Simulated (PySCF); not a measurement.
**One shape, several levels: triplet Li2**

Aim: a comparison of 6 runs (U-wB97X-V/6-31G, UB3LYP/6-31G, UM06-2X/6-31G, UPBE0/6-31G, UCCSDT/6-31G, UCCSD(T)/6-31G) of triplet Li2. Input form: a Python script.

Program for the calculation: PySCF 2.14.0.

5 further runs of the same task are left out: 5 set aside as unsound or not needed.

## (1) The system as given

Li2 has 2 atoms, charge 0, and is taken as a triplet. As SMILES of the parent species, `[Li][Li]`. The bond length is the one measured for the parent species. That shape belongs to the parent species and isn't relaxed for this state.

Bond lengths: Li1–Li2 2.673 Å.

## (2) A single-point energy at U-wB97X-V/6-31G (run 1)

The input, calc.py:

```python
from pyscf import gto, dft

system = gto.Mole()
system.atom = [
    ('Li', (0.000000, 0.000000, 0.000000)),
    ('Li', (0.000000, 0.000000, 2.672900)),
]
system.verbose = 4
system.spin = 2
system.max_memory = 1860
system.basis = '6-31g'
system.build()

myscf = dft.UKS(system, xc='wb97x-v')
myscf.nlcgrids.level = 1
myscf.grids.level = 5
myscf.conv_tol = 1e-10
myscf.kernel()
if not myscf.converged:
    myscf = myscf.newton().run(myscf.mo_coeff, myscf.mo_occ)

e_tot = myscf.e_tot
print('E(%s) = %.9f' % ('WB97X-V', e_tot))
```

Run with:

```
OMP_NUM_THREADS=1 python calc.py
```

Output:

```text
PySCF version 2.14.0

[INPUT] num. atoms = 2
[INPUT] num. electrons = 6
[INPUT] charge = 0
[INPUT] spin (= nelec alpha-beta = 2S) = 2
[INPUT] symmetry False subgroup None
[INPUT] Mole.unit = angstrom
[INPUT] Symbol           X                Y                Z      unit          X                Y                Z       unit  Magmom
[INPUT]  1 Li     0.000000000000   0.000000000000   0.000000000000 AA    0.000000000000   0.000000000000   0.000000000000 Bohr   0.0
[INPUT]  2 Li     0.000000000000   0.000000000000   2.672900000000 AA    0.000000000000   0.000000000000   5.051048958350 Bohr   0.0

nuclear repulsion = 1.78180811039695
number of shells = 10
number of NR pGTOs = 44
number of NR cGTOs = 18
basis = 6-31g
ecp = {}

[... 45 lines left out ...]
WARN: HOMO -0.0343566408094902 >= LUMO -0.183733969554781
[... 38 lines left out ...]
converged SCF energy = -14.9398546684693  <S^2> = 2.0000006  2S+1 = 3.0000004
E(WB97X-V) = -14.939854668
```

It took 9.6 s on 1 thread of Arm Neoverse N1, shared host; peak memory 0.17 GiB.

## (3) A single-point energy at UB3LYP/6-31G (run 2)

The input, calc.py:

```python
from pyscf import gto, dft

mol = gto.M(
    atom='''
Li     0.000000     0.000000     0.000000
Li     0.000000     0.000000     2.672900
''',
    verbose=3,
    basis='6-31g',
    charge=0,
    max_memory=1860,
    spin=2,
)

ks = dft.UKS(mol, xc='b3lyp')
ks.grids.level = 5
ks.conv_tol = 1e-10
ks.kernel()
if not ks.converged:
    ks = ks.newton().run(ks.mo_coeff, ks.mo_occ)

etot = ks.e_tot
print(f'total energy: {etot:.8f} hartree')
```

Run with:

```
OMP_NUM_THREADS=1 python calc.py
```

Output:

```text
WARN: HOMO -0.0707039400661964 >= LUMO -0.156804925376381

converged SCF energy = -14.9720853010509  <S^2> = 2.0000012  2S+1 = 3.0000008
total energy: -14.97208530 hartree
```

It took 2.9 s on 1 thread of Arm Neoverse N1, shared host; peak memory 0.17 GiB.

Runs 3 to 5 aren't shown in full; the table further down has their settings and results.

## (4) The energy at UCCSD(T)/6-31G (run 6)

The input, calc.py:

```python
from pyscf import gto, scf, cc

molecule = gto.Mole()
molecule.atom = 'Li 0.000000 0.000000 0.000000; Li 0.000000 0.000000 2.672900'
molecule.verbose = 3
molecule.basis = '6-31g'
molecule.max_memory = 1860
molecule.charge = 0
molecule.spin = 2
molecule.build()

hf = scf.UHF(molecule)
hf.conv_tol = 1e-10
hf.kernel()
if not hf.converged:
    hf = hf.newton().run(hf.mo_coeff, hf.mo_occ)

mycc = cc.CCSD(hf)
mycc.kernel()
e_t = mycc.ccsd_t()
e_tot = mycc.e_tot + e_t
print('E(%s) = %.9f' % ('CCSD(T)', e_tot))
```

Run with:

```
OMP_NUM_THREADS=1 python calc.py
```

Output:

```text
WARN: HOMO -0.0153098554149677 >= LUMO -0.162032007971094

converged SCF energy = -14.8454577051556  <S^2> = 2.0000018  2S+1 = 3.0000012
E(UCCSD) = -14.85022867433756  E_corr = -0.0047709691820049
UCCSD(T) correction = -5.3629733646357e-06
E(CCSD(T)) = -14.850234037
```

Run time: 1.1 s. Hardware: 1 thread of Arm Neoverse N1, shared host; peak memory 0.11 GiB.

## (5) All runs side by side

```csv
run,level,nlc grid,integration grid,energy (Eh),dipole moment (D) of the reference,HOMO energy (eV),LUMO energy (eV),wall time
1,U-wB97X-V/6-31G,1,5,-14.939855,0.00,-4.15,0.20,9.6 s
2,UB3LYP/6-31G,–,5,-14.972085,0.00,-2.78,-2.38,2.9 s
3,UM06-2X/6-31G,–,5,-14.945059,0.00,-3.21,-0.65,4.2 s
4,UPBE0/6-31G,–,5,-14.922532,0.00,-2.94,-1.59,2.6 s
5,UCCSDT/6-31G,–,–,-14.850234,0.00,-4.09,0.28,3.6 s
6,UCCSD(T)/6-31G,–,–,-14.850234,0.00,-4.09,0.28,1.1 s
```

## (6) Summary of results

| quantity | value |
| --- | --- |
| run 6: total energy | -14.85023 Eh |
| run 6: dipole moment (Hartree–Fock density) | 0.00 D |
| run 6: HOMO energy (Hartree–Fock orbitals) (highest over α and β) | -4.09 eV |
| run 6: LUMO energy (Hartree–Fock orbitals) (lowest over α and β) | 0.28 eV |
| run 6: correlation energy | -4.8 mEh |
| run 6: (T) correction | -0.01 mEh |
| run 6: ⟨S²⟩ of the reference determinant | 2.000 |
| run 6: T1 diagnostic | 0.006 |

In words: Totals of different functionals can't be ranked against each other. All runs together took 24 s, the longest 9.6 s.
